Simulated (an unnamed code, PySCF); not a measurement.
Species: CNO, net charge 0, doublet state. It need not be the lowest isomer of its formula. SMILES: [N]=C=O
Structure (B3LYP-D3(BJ)/def2-TZVP (unnamed code) minimum search):
```
C
O 1 1.1754
N 1 1.2216 2 180.00
```
Charge 0, spin multiplicity 2.


Wanted: enthalpy of formation at 298 K (from the atomisation energy, B3LYP-D3(BJ)/def2-TZVP harmonic zero-point and thermal terms from PySCF, and the atoms' enthalpies of formation in the G2/97 table; no spin-orbit terms, and no core term in the frozen-core levels), in eV. Valence correlation only, unless marked. Open shells are spin-unrestricted. Spin-orbit coupling is left out. No relativistic terms. The coupled-cluster limit lacks core correlation, which all-electron functionals hold. CBS marks a two-point X^-3 extrapolation of the correlation energy; Hartree-Fock from the larger set.

```tsv
level	program	enthalpy of formation at 298 K (eV)
r2SCAN/def2-TZVPD	unnamed code	1.00
PBE0-D3(BJ)/def2-TZVPD	unnamed code + dftd3	0.99
```

**Question.** Estimate the value at CCSD(T)/CBS(cc-pVTZ,cc-pVQZ) as computed with the unnamed code.

**Answer.** 1.42 eV, so PBE0-D3(BJ)/def2-TZVPD differs from it by -0.43 eV.
